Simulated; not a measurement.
## Nudged elastic band run: H₄NP

Input file:

```yaml
crystal:
  periodic: [false, false, false]
  atoms:
    - { symbol: "N", position_ang: [0.124744, -0.855225, -0.144811] }
    - { symbol: P, position_ang: [-0.522792, 0.726282, -0.412009] }
    - { symbol: H, position_ang: [-0.547594, -1.610014, -0.195048] }
    - { symbol: H, position_ang: [0.822734, -1.018065, 0.571494] }
    - { symbol: H, position_ang: [0.6875, 1.394686, -0.772823] }
    - { symbol: H, position_ang: [-0.522591, 1.298335, 0.906997] }
basis:
  gaussian: { orbitals: def2-SVPD }
hamiltonian:
  xc: b3lyp
neb:
  order_check: false
  images: 9
  f_tol: 0.03
  max_iterations: 60
  final_atoms:
    - { symbol: "N", position_ang: [-0.09167035, -0.86440586, 0.07880456] }
    - { symbol: P, position_ang: [-0.44109773, 0.72962549, -0.495544] }
    - { symbol: H, position_ang: [0.65296676, -1.02500218, 0.74709108] }
    - { symbol: H, position_ang: [-0.13392001, -1.59269717, -0.6226804] }
    - { symbol: H, position_ang: [0.85286877, 1.35604656, -0.50399392] }
    - { symbol: H, position_ang: [-0.79714645, 1.33243216, 0.75012267] }
  initial_path:
    images:
      - { positions_ang: [[0.124744, -0.855225, -0.144811], [-0.522792, 0.726282, -0.412009], [-0.547594, -1.610014, -0.195048], [0.822734, -1.018065, 0.571494], [0.6875, 1.394686, -0.772823], [-0.522591, 1.298335, 0.906997]] }
      - { positions_ang: [[0.07574786, -0.86369886, -0.07101022], [-0.52852065, 0.72072278, -0.40821457], [-0.25962346, -1.46009523, -0.07319007], [0.60041471, -1.1290442, 0.36576045], [0.70353285, 1.35033841, -0.75510294], [-0.54955031, 1.31777609, 0.89555734]] }
      - { positions_ang: [[0.02675171, -0.87217271, 0.00279057], [-0.5342493, 0.71516356, -0.40442014], [0.02834709, -1.31017646, 0.04866787], [0.37809542, -1.24002339, 0.1600269], [0.7195657, 1.30599082, -0.73738288], [-0.57650962, 1.33721719, 0.88411769]] }
      - { positions_ang: [[-0.02224443, -0.88064657, 0.07659135], [-0.53997795, 0.70960434, -0.40062571], [0.31631763, -1.16025769, 0.1705258], [0.15577613, -1.35100259, -0.04570665], [0.73559855, 1.26164323, -0.71966283], [-0.60346893, 1.35665828, 0.87267803]] }
      - { positions_ang: [[-0.07124058, -0.88912043, 0.15039213], [-0.5457066, 0.70404512, -0.39683128], [0.60428818, -1.01033893, 0.29238373], [-0.06654316, -1.46198178, -0.2514402], [0.7516314, 1.21729563, -0.70194277], [-0.63042824, 1.37609938, 0.86123838]] }
      - { positions_ang: [[-0.12023672, -0.89759429, 0.22419292], [-0.55143525, 0.6984859, -0.39303685], [0.89225872, -0.86042016, 0.41424167], [-0.28886245, -1.57296098, -0.45717375], [0.76766425, 1.17294804, -0.68422271], [-0.65738755, 1.39554047, 0.84979872]] }
      - { positions_ang: [[-0.11452345, -0.8909566, 0.19511525], [-0.52936775, 0.70471382, -0.41353828], [0.84440033, -0.89333656, 0.48081155], [-0.25787396, -1.57690822, -0.49027508], [0.78470515, 1.20956775, -0.64817695], [-0.68533933, 1.38291881, 0.82986351]] }
      - { positions_ang: [[-0.10881017, -0.88431892, 0.16603757], [-0.50730024, 0.71094174, -0.43403971], [0.79654194, -0.92625297, 0.54738143], [-0.22688547, -1.58085545, -0.52337641], [0.80174606, 1.24618745, -0.61213119], [-0.71329111, 1.37029715, 0.8099283]] }
      - { positions_ang: [[-0.1030969, -0.87768123, 0.1369599], [-0.48523274, 0.71716966, -0.45454114], [0.74868355, -0.95916937, 0.61395132], [-0.19589698, -1.58480269, -0.55647774], [0.81878696, 1.28280715, -0.57608543], [-0.74124289, 1.35767549, 0.78999309]] }
      - { positions_ang: [[-0.09738362, -0.87104355, 0.10788223], [-0.46316524, 0.72339757, -0.47504257], [0.70082515, -0.99208578, 0.6805212], [-0.16490849, -1.58874993, -0.58957907], [0.83582787, 1.31942686, -0.54003968], [-0.76919467, 1.34505383, 0.77005788]] }
      - { positions_ang: [[-0.09167035, -0.86440586, 0.07880456], [-0.44109773, 0.72962549, -0.495544], [0.65296676, -1.02500218, 0.74709108], [-0.13392001, -1.59269717, -0.6226804], [0.85286877, 1.35604656, -0.50399392], [-0.79714645, 1.33243216, 0.75012267]] }
```

Launched with:

```bash
$ dft run input.yaml --threads 1 --pin off --max-ram 2048MiB --backend cpu --events-out ev --progress --plain --runs-dir out
```

Output, in part (warnings, iteration lines, the closing report on the highest movable image, with atoms numbered from 0):

```
NEB end point (image 0): max|allowed force component| = 4.281e-3 eV/Å (the criterion of neb.relax_end_points is 1.000e-2)
NEB end point (image 10): max|allowed force component| = 8.798e-3 eV/Å (the criterion of neb.relax_end_points is 1.000e-2)
NEB iter   1: max|band force component| = 3.272e2 eV/Å  barrier→ = 68.1773 eV  barrier← = 68.1773 eV  Δτ_max = 0.1574 Å  (279 SCF iters)
NEB iter   2: max|band force component| = 2.415e2 eV/Å  barrier→ = 49.4082 eV  barrier← = 49.4082 eV  Δτ_max = 0.2000 Å  (274 SCF iters)
NEB iter   3: max|band force component| = 1.098e2 eV/Å  barrier→ = 24.0569 eV  barrier← = 24.0569 eV  Δτ_max = 0.1983 Å  (277 SCF iters)
NEB iter   4: max|band force component| = 5.212e1 eV/Å  barrier→ = 15.4393 eV  barrier← = 15.4393 eV  Δτ_max = 0.1963 Å  (276 SCF iters)
NEB iter   5: max|band force component| = 2.284e1 eV/Å  barrier→ = 8.6813 eV  barrier← = 8.6813 eV  Δτ_max = 0.1903 Å  (278 SCF iters)
NEB iter   6: max|band force component| = 1.356e1 eV/Å  barrier→ = 5.8670 eV  barrier← = 5.8670 eV  Δτ_max = 0.1884 Å  (265 SCF iters)
NEB iter   7: max|band force component| = 6.698e0 eV/Å  barrier→ = 3.9727 eV  barrier← = 3.9727 eV  Δτ_max = 0.0978 Å  (261 SCF iters)
NEB iter   8: max|band force component| = 5.216e0 eV/Å  barrier→ = 3.1772 eV  barrier← = 3.1772 eV  Δτ_max = 0.0992 Å  (252 SCF iters)
NEB iter   9: max|band force component| = 4.139e0 eV/Å  barrier→ = 2.4320 eV  barrier← = 2.4321 eV  Δτ_max = 0.1015 Å  (252 SCF iters)
NEB iter  10: max|band force component| = 3.909e0 eV/Å  barrier→ = 1.7673 eV  barrier← = 1.7673 eV  Δτ_max = 0.1010 Å  (256 SCF iters)
NEB iter  11: max|band force component| = 3.158e0 eV/Å  barrier→ = 1.0375 eV  barrier← = 1.0375 eV  Δτ_max = 0.1976 Å  (252 SCF iters)
NEB iter  12: max|band force component| = 2.717e0 eV/Å  barrier→ = 0.4992 eV  barrier← = 0.4992 eV  Δτ_max = 0.2000 Å  (260 SCF iters)
NEB iter  13: max|band force component| = 8.163e-1 eV/Å  barrier→ = 0.3124 eV  barrier← = 0.3124 eV  Δτ_max = 0.1555 Å  (264 SCF iters)
NEB iter  14: max|band force component| = 2.851e-1 eV/Å  barrier→ = 0.2762 eV  barrier← = 0.2762 eV  CI = image 5  Δτ_max = 0.0413 Å  (248 SCF iters)
NEB iter  15: max|band force component| = 1.192e-1 eV/Å  barrier→ = 0.2760 eV  barrier← = 0.2760 eV  CI = image 5  Δτ_max = 0.0148 Å  (249 SCF iters)
NEB iter  16: max|band force component| = 2.853e-2 eV/Å  barrier→ = 0.2751 eV  barrier← = 0.2751 eV  CI = image 5  Δτ_max = 0.0000 Å  (484 SCF iters)
Total energy: -10840.27701533 eV, -398.3728325099 hartree
Atom 0 at    -0.205608    -0.937298     0.002324 Å, force     0.001639     0.012717     0.005335 eV/Å
Atom 1 at    -0.683359     0.751005    -0.252211 Å, force     0.004933    -0.002245     0.008979 eV/Å
Atom 2 at     0.087717    -1.145076     0.952256 Å, force    -0.000520    -0.003680    -0.007286 eV/Å
Atom 3 at     0.518012    -1.262895    -0.631438 Å, force    -0.000652    -0.003488     0.000583 eV/Å
Atom 4 at     0.431201     1.193609    -1.043452 Å, force     0.000409    -0.001544    -0.000684 eV/Å
Atom 5 at    -0.105962     1.336653     0.926320 Å, force    -0.005808    -0.001760    -0.006926 eV/Å
Dipole moment:     0.364976    -0.023349     0.100910 e Å
```

The forces met the threshold. A vibrational analysis at the climbing image gives one clearly imaginary mode, 401i cm⁻¹: a first-order saddle point.

Final band (atoms are numbered from 1 in the order of the input):

```tsv
image	path coordinate (Å)	energy (kcal/mol)	dihedral H3–N1–P2–H6 (°)
0	0.00	0.0	106
1	0.29	0.5	88
2	0.58	1.9	70
3	0.86	3.9	52
4	1.15	5.7	34
5	1.44	6.3	16
6	1.73	5.6	-1
7	2.02	3.9	-17
8	2.31	1.9	-32
9	2.59	0.5	-47
10	2.88	0.0	-62
```

Time of the run: 3.3 min on 1 thread of Arm Neoverse V2, with other jobs on the host, peak memory 0.14 GiB.
